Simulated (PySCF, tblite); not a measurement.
# C3H6: changes of charge, part 3 of 3

tblite 0.8.0 and PySCF 2.14.0. Atoms count from 0. Earlier steps stand in the parts before.

### Step 16. Changes of charge: wB97X-D3(BJ)/ma-def2-TZVP

This step combines the energies above: geometries from PBE0-D3(BJ)/def2-SVP, zero-point and thermal terms from PBE0-D3(BJ)/def2-SVP.

The job: settings as JSON, then the geometry in Å.

```
{"job": {"kind": "rx", "dirs": [1], "geom": {"xc": "PBE0", "basis": "def2-SVP", "d3": "d3bj", "grid": 1}, "hess": 1, "level": {"xc": "wB97X", "basis": "ma-def2-TZVP", "d3": "d3bj", "solvents": ["acetonitrile"]}}, "charge": 0, "multiplicity": 1}
C      1.359450     0.089744    -0.267950
C      0.282224    -0.107817     0.493339
C     -1.133897    -0.006241     0.032615
H      1.269466     0.350766    -1.327903
H      2.370790    -0.001792     0.137199
H      0.428590    -0.367665     1.549922
H     -1.684220     0.758100     0.606771
H     -1.197152     0.254715    -1.034220
H     -1.670809    -0.957404     0.186478
```

Output (the driver's rows laid out field by field):

```text
ionisation and electron attachment, wB97X-D3(BJ)/ma-def2-TZVP // PBE0-D3(BJ)/def2-SVP

row 1
  change                  oxidation
  charge                  1
  multiplicity            2
  vertical_ev             9.8044
  vertical_s2             0.752
  formula                 C3H6
  smiles                  [CH2][CH+]C
  kept                    yes
  pieces                  1
  point_group             C1
  adiabatic_electronic_ev 9.5962
  adiabatic_ev            9.5074
  free_energy_ev          9.4681
  s2                      0.753
  bonds_moved             0 1 1.334 1.414; 1 2 1.493 1.441; 2 6 1.103 1.119; 2 8 1.103 1.111
  spin_on                 0 C 0.613; 1 C 0.321
  charge_moved            0 C 0.276; 1 C 0.245; 6 H 0.098; 8 H 0.09
  vertical_back_ev        9.248
  relaxation_parent_ev    0.3482
  relaxation_ion_ev       0.2082
  reorganisation_ev       0.5564
  solution                solvent acetonitrile, absolute_potential_v 6.8405, solvation_parent_kj -6.52, solvation_ion_kj -260.05
```

Wall time 2.3 min (1 thread of Arm Neoverse V2, shared host); peak memory 0.58 GiB.

Energy taken up on oxidation, or given off on reduction (eV; adiabatic with zero-point energy):

```
                    change      product  vertical  adiabatic  free energy  reorganisation  ⟨S²⟩
oxidation (multiplicity 2)  [CH2][CH+]C      9.80       9.51         9.47            0.56  0.75
```

On oxidation to multiplicity 2 charge changes most on C0 (+0.28 e), C1 (+0.24 e), H6 (+0.10 e); the spin sits on C0 (0.61), C1 (0.32); the bond C0–C1 goes from 1.334 to 1.414 Å; the absolute potential is 6.84 V in acetonitrile.

### Step 17. Single point (C3H6): PBE0-D3(BJ)/ma-def2-TZVP

Geometry: PBE0-D3(BJ)/def2-SVP.

The job: settings as JSON, then the geometry in Å.

```
{"job": {"kind": "sp", "xc": "PBE0", "basis": "ma-def2-TZVP", "d3": "d3bj", "grid": 2}, "charge": 0, "multiplicity": 1}
C      1.359450     0.089744    -0.267950
C      0.282224    -0.107817     0.493339
C     -1.133897    -0.006241     0.032615
H      1.269466     0.350766    -1.327903
H      2.370790    -0.001792     0.137199
H      0.428590    -0.367665     1.549922
H     -1.684220     0.758100     0.606771
H     -1.197152     0.254715    -1.034220
H     -1.670809    -0.957404     0.186478
```

The log of the run:

```text
coarse grid: 6984 points
cycle   1  E = -117.7785401867  dE =  7.913e-02  |g| = 3.285e-01  |ddm| = 1.944e+00
cycle   2  E = -117.7749672121  dE =  3.573e-03  |g| = 3.527e-01  |ddm| = 4.936e-01
cycle   3  E = -117.8081445454  dE = -3.318e-02  |g| = 1.296e-02  |ddm| = 2.593e-01
cycle   4  E = -117.8081806995  dE = -3.615e-05  |g| = 5.754e-03  |ddm| = 1.671e-02
cycle   5  E = -117.8081885048  dE = -7.805e-06  |g| = 1.629e-03  |ddm| = 5.249e-03
final grid: 65856 points
cycle   6  E = -117.8001750882  dE = -3.326e-05  |g| = 5.805e-03  |ddm| = 4.868e-02
cycle   7  E = -117.8001736855  dE =  1.403e-06  |g| = 6.177e-03  |ddm| = 8.532e-03
cycle   8  E = -117.8001837247  dE = -1.004e-05  |g| = 2.772e-04  |ddm| = 4.310e-03
cycle   9  E = -117.8001837317  dE = -6.978e-09  |g| = 2.220e-04  |ddm| = 3.392e-04
cycle  10  E = -117.8001837441  dE = -1.241e-08  |g| = 4.657e-05  |ddm| = 1.546e-04
cycle  11  E = -117.8001837446  dE = -5.292e-10  |g| = 7.697e-06  |ddm| = 3.636e-05
converged SCF energy = -117.8001837446
```

Wall time 2.4 s (1 thread of Arm Neoverse V2, shared host); peak memory 0.55 GiB.

### Step 18. Single point (C3H6+ (doublet)): PBE0-D3(BJ)/ma-def2-TZVP

Geometry: PBE0-D3(BJ)/def2-SVP, that of another charge or spin state.

Settings changed since step 17:

```diff
@@ -1,2 +1,2 @@
-{"job": {"kind": "sp", "xc": "PBE0", "basis": "ma-def2-TZVP", "d3": "d3bj", "grid": 2}, "charge": 0, "multiplicity": 1}
+{"job": {"kind": "sp", "xc": "PBE0", "basis": "ma-def2-TZVP", "d3": "d3bj", "grid": 2}, "charge": 1, "multiplicity": 2}
 C      1.359450     0.089744    -0.267950
```

The log of the run:

```text
final grid: 65856 points
cycle   1  E = -117.3892666347  dE =  6.381e-03  |g| = 3.151e-01  |ddm| = 4.291e-01
cycle   2  E = -117.3762467221  dE =  1.302e-02  |g| = 3.509e-01  |ddm| = 4.258e-01
cycle   3  E = -117.4442344512  dE = -6.799e-02  |g| = 2.403e-02  |ddm| = 2.357e-01
cycle   4  E = -117.4444897486  dE = -2.553e-04  |g| = 1.286e-02  |ddm| = 2.068e-02
cycle   5  E = -117.4445777077  dE = -8.796e-05  |g| = 1.695e-03  |ddm| = 1.005e-02
cycle   6  E = -117.4445822174  dE = -4.510e-06  |g| = 8.418e-04  |ddm| = 2.681e-03
cycle   7  E = -117.4445828783  dE = -6.609e-07  |g| = 3.139e-04  |ddm| = 1.105e-03
cycle   8  E = -117.4445829477  dE = -6.944e-08  |g| = 1.140e-04  |ddm| = 3.683e-04
cycle   9  E = -117.4445829571  dE = -9.354e-09  |g| = 2.783e-05  |ddm| = 1.201e-04
converged SCF energy = -117.4445829571
```

Run time: 4.7 s. Hardware: 1 thread of Arm Neoverse V2, shared host; peak memory 0.55 GiB.

### Step 19. Single point (C₃H₆): PBE0-D3(BJ)/ma-def2-TZVP

Geometry: PBE0-D3(BJ)/def2-SVP, that of another charge or spin state.

The job: settings as JSON, then the geometry in Å.

```
{"job": {"kind": "sp", "xc": "PBE0", "basis": "ma-def2-TZVP", "d3": "d3bj", "grid": 2}, "charge": 0, "multiplicity": 1}
C      1.399199     0.059614    -0.289061
C      0.227249    -0.152424     0.473223
C     -1.114781     0.041668    -0.014460
H      1.345149     0.500824    -1.291932
H      2.382962    -0.216297     0.107610
H      0.356480    -0.474930     1.516842
H     -1.577431     0.837518     0.621636
H     -1.204410     0.302944    -1.075473
H     -1.753513    -0.825636     0.257269
```

The log of the run:

```text
coarse grid: 6984 points
cycle   1  E = -117.7697084407  dE =  3.363e-02  |g| = 3.075e-01  |ddm| = 1.929e+00
cycle   2  E = -117.7658466877  dE =  3.862e-03  |g| = 3.372e-01  |ddm| = 4.773e-01
cycle   3  E = -117.7963099095  dE = -3.046e-02  |g| = 1.740e-02  |ddm| = 2.523e-01
cycle   4  E = -117.7962636057  dE =  4.630e-05  |g| = 2.202e-02  |ddm| = 2.652e-02
cycle   5  E = -117.7963906859  dE = -1.271e-04  |g| = 3.754e-03  |ddm| = 1.486e-02
cycle   6  E = -117.7963941825  dE = -3.497e-06  |g| = 4.891e-04  |ddm| = 3.002e-03
final grid: 65856 points
cycle   7  E = -117.7881988566  dE = -2.923e-05  |g| = 5.694e-03  |ddm| = 4.184e-02
cycle   8  E = -117.7881967889  dE =  2.068e-06  |g| = 6.294e-03  |ddm| = 8.155e-03
cycle   9  E = -117.7882070867  dE = -1.030e-05  |g| = 7.573e-04  |ddm| = 4.403e-03
cycle  10  E = -117.7882072096  dE = -1.230e-07  |g| = 3.117e-04  |ddm| = 6.160e-04
cycle  11  E = -117.7882072353  dE = -2.570e-08  |g| = 3.357e-05  |ddm| = 2.222e-04
cycle  12  E = -117.7882072356  dE = -3.148e-10  |g| = 4.892e-06  |ddm| = 4.245e-05
converged SCF energy = -117.7882072356
```

Run time: 2.5 s. Hardware: 1 thread of Arm Neoverse V2, shared host; peak memory 0.55 GiB.

### Step 20. Single point (C3H6+ (doublet), [CH2][CH+]C): PBE0-D3(BJ)/ma-def2-TZVP

Geometry: PBE0-D3(BJ)/def2-SVP.

Settings changed since step 19:

```diff
@@ -1,2 +1,2 @@
-{"job": {"kind": "sp", "xc": "PBE0", "basis": "ma-def2-TZVP", "d3": "d3bj", "grid": 2}, "charge": 0, "multiplicity": 1}
+{"job": {"kind": "sp", "xc": "PBE0", "basis": "ma-def2-TZVP", "d3": "d3bj", "grid": 2}, "charge": 1, "multiplicity": 2}
 C      1.399199     0.059614    -0.289061
```

The log of the run:

```text
final grid: 65856 points
cycle   1  E = -117.4056047185  dE =  9.685e-04  |g| = 2.896e-01  |ddm| = 4.187e-01
cycle   2  E = -117.3979126433  dE =  7.692e-03  |g| = 3.116e-01  |ddm| = 3.961e-01
cycle   3  E = -117.4522198244  dE = -5.431e-02  |g| = 1.918e-02  |ddm| = 2.161e-01
cycle   4  E = -117.4523787638  dE = -1.589e-04  |g| = 1.062e-02  |ddm| = 1.647e-02
cycle   5  E = -117.4524356362  dE = -5.687e-05  |g| = 1.474e-03  |ddm| = 7.640e-03
cycle   6  E = -117.4524380468  dE = -2.411e-06  |g| = 1.083e-03  |ddm| = 2.183e-03
cycle   7  E = -117.4524388177  dE = -7.710e-07  |g| = 3.634e-04  |ddm| = 1.035e-03
cycle   8  E = -117.4524389261  dE = -1.084e-07  |g| = 8.584e-05  |ddm| = 4.167e-04
cycle   9  E = -117.4524389333  dE = -7.222e-09  |g| = 2.006e-05  |ddm| = 1.258e-04
converged SCF energy = -117.4524389333
```

It took 4.7 s on 1 thread of Arm Neoverse V2, shared host; peak memory 0.55 GiB.

### Step 21. Single point (C₃H₆): PBE0-D3(BJ)/ma-def2-TZVP in N,N-dimethylformamide

Geometry: PBE0-D3(BJ)/def2-SVP.

The job: settings as JSON, then the geometry in Å.

```
{"job": {"kind": "sp", "xc": "PBE0", "basis": "ma-def2-TZVP", "d3": "d3bj", "grid": 2, "solvent": "N,N-dimethylformamide"}, "charge": 0, "multiplicity": 1}
C      1.359450     0.089744    -0.267950
C      0.282224    -0.107817     0.493339
C     -1.133897    -0.006241     0.032615
H      1.269466     0.350766    -1.327903
H      2.370790    -0.001792     0.137199
H      0.428590    -0.367665     1.549922
H     -1.684220     0.758100     0.606771
H     -1.197152     0.254715    -1.034220
H     -1.670809    -0.957404     0.186478
```

The log of the run:

```text
final grid: 65856 points
cycle   1  E = -117.8027375532  dE = -1.650e-04  |g| = 1.138e-02  |ddm| = 1.223e-01
cycle   2  E = -117.8027317967  dE =  5.757e-06  |g| = 1.289e-02  |ddm| = 2.202e-02
cycle   3  E = -117.8027743700  dE = -4.257e-05  |g| = 1.722e-03  |ddm| = 8.358e-03
cycle   4  E = -117.8027750189  dE = -6.489e-07  |g| = 6.108e-04  |ddm| = 1.641e-03
cycle   5  E = -117.8027751367  dE = -1.178e-07  |g| = 8.205e-05  |ddm| = 1.058e-03
cycle   6  E = -117.8027751384  dE = -1.701e-09  |g| = 2.113e-05  |ddm| = 1.264e-04
converged SCF energy = -117.8027751384
```

Wall time 2.3 s (1 thread of Arm Neoverse V2, shared host); peak memory 0.57 GiB.

### Step 22. Single point (C₃H₆+ (doublet), [CH2][CH+]C): PBE0-D3(BJ)/ma-def2-TZVP in N,N-dimethylformamide

Geometry: PBE0-D3(BJ)/def2-SVP.

The job: settings as JSON, then the geometry in Å.

```
{"job": {"kind": "sp", "xc": "PBE0", "basis": "ma-def2-TZVP", "d3": "d3bj", "grid": 2, "solvent": "N,N-dimethylformamide"}, "charge": 1, "multiplicity": 2}
C      1.399199     0.059614    -0.289061
C      0.227249    -0.152424     0.473223
C     -1.114781     0.041668    -0.014460
H      1.345149     0.500824    -1.291932
H      2.382962    -0.216297     0.107610
H      0.356480    -0.474930     1.516842
H     -1.577431     0.837518     0.621636
H     -1.204410     0.302944    -1.075473
H     -1.753513    -0.825636     0.257269
```

The log of the run:

```text
final grid: 65856 points
cycle   1  E = -117.5512681049  dE = -2.907e-04  |g| = 1.003e-02  |ddm| = 9.091e-02
cycle   2  E = -117.5512598664  dE =  8.238e-06  |g| = 1.119e-02  |ddm| = 1.686e-02
cycle   3  E = -117.5513250231  dE = -6.516e-05  |g| = 9.930e-04  |ddm| = 6.821e-03
cycle   4  E = -117.5513256078  dE = -5.847e-07  |g| = 4.421e-04  |ddm| = 9.429e-04
cycle   5  E = -117.5513257682  dE = -1.604e-07  |g| = 1.314e-04  |ddm| = 4.497e-04
cycle   6  E = -117.5513258023  dE = -3.409e-08  |g| = 6.837e-05  |ddm| = 2.564e-04
cycle   7  E = -117.5513258066  dE = -4.275e-09  |g| = 2.806e-05  |ddm| = 9.650e-05
converged SCF energy = -117.5513258066
```

Wall time 4.2 s (1 thread of Arm Neoverse V2, shared host); peak memory 0.57 GiB.

### Step 23. Changes of charge: PBE0-D3(BJ)/ma-def2-TZVP

This step combines the energies above: geometries from PBE0-D3(BJ)/def2-SVP, zero-point and thermal terms from PBE0-D3(BJ)/def2-SVP.

The job: settings as JSON, then the geometry in Å.

```
{"job": {"kind": "rx", "dirs": [1], "geom": {"xc": "PBE0", "basis": "def2-SVP", "d3": "d3bj", "grid": 1}, "hess": 1, "level": {"xc": "PBE0", "basis": "ma-def2-TZVP", "d3": "d3bj", "solvents": ["N,N-dimethylformamide"]}}, "charge": 0, "multiplicity": 1}
C      1.359450     0.089744    -0.267950
C      0.282224    -0.107817     0.493339
C     -1.133897    -0.006241     0.032615
H      1.269466     0.350766    -1.327903
H      2.370790    -0.001792     0.137199
H      0.428590    -0.367665     1.549922
H     -1.684220     0.758100     0.606771
H     -1.197152     0.254715    -1.034220
H     -1.670809    -0.957404     0.186478
```

Output (the driver's rows laid out field by field):

```text
ionisation and electron attachment, PBE0-D3(BJ)/ma-def2-TZVP // PBE0-D3(BJ)/def2-SVP

row 1
  change                  oxidation
  charge                  1
  multiplicity            2
  vertical_ev             9.6764
  vertical_s2             0.753
  formula                 C3H6
  smiles                  [CH2][CH+]C
  kept                    yes
  pieces                  1
  point_group             C1
  adiabatic_electronic_ev 9.4626
  adiabatic_ev            9.3738
  free_energy_ev          9.3345
  s2                      0.753
  bonds_moved             0 1 1.334 1.414; 1 2 1.493 1.441; 2 6 1.103 1.119; 2 8 1.103 1.111
  spin_on                 0 C 0.621; 1 C 0.315
  charge_moved            0 C 0.275; 1 C 0.24; 6 H 0.101; 8 H 0.091
  vertical_back_ev        9.1367
  relaxation_parent_ev    0.3259
  relaxation_ion_ev       0.2138
  reorganisation_ev       0.5397
  solution                solvent N,N-dimethylformamide, absolute_potential_v 6.7142, solvation_parent_kj -6.8, solvation_ion_kj -259.63
```

Wall time 21 s (1 thread of Arm Neoverse V2, shared host); peak memory 0.57 GiB.

Energy taken up on oxidation, or given off on reduction (eV; adiabatic with zero-point energy):

```
                    change      product  vertical  adiabatic  free energy  reorganisation  ⟨S²⟩
oxidation (multiplicity 2)  [CH2][CH+]C      9.68       9.37         9.33            0.54  0.75
```

On oxidation to multiplicity 2 charge changes most on C0 (+0.28 e), C1 (+0.24 e), H6 (+0.10 e); the spin sits on C0 (0.62), C1 (0.32); the bond C0–C1 goes from 1.334 to 1.414 Å; the absolute potential is 6.71 V in N,N-dimethylformamide.

### Step 24. Summary of results

What follows sums up all 3 parts.

| quantity | value |
| --- | --- |
| strongest single infrared mode (GFN2-xTB) | 3053 cm⁻¹, 69 km/mol |
| zero-point energy (GFN2-xTB) | 49.1 kcal/mol |
| point group | Cs |
| rotational constants (main isotopes) | 46.71, 9.28, 8.13 GHz |
| ionisation energy (wB97X-D3(BJ)/ma-def2-TZVP) | vertical 9.80 eV, adiabatic 9.51 eV |
| ionisation energy (PBE0-D3(BJ)/ma-def2-TZVP) | vertical 9.68 eV, adiabatic 9.37 eV |

All 21 modes are real, so the xTB geometry is a minimum. The strongest single mode, at 3053 cm⁻¹, moves mainly H5. Unscaled tight-binding wavenumbers are off by several per cent, some by more. Its intensities can rank the bands wrongly. The optimisation took 2 steps and gained 0.035 eV; among the close pairs (by a distance rule), C0–H3 changed most, from 1.078 to 1.095 Å (PBE0/def2-SVP). At wB97X-D3(BJ)/ma-def2-TZVP, relaxation with the zero-point term after oxidation moves the energy taken up from 9.80 eV (vertical) to 9.51 eV (adiabatic, with zero-point energy).
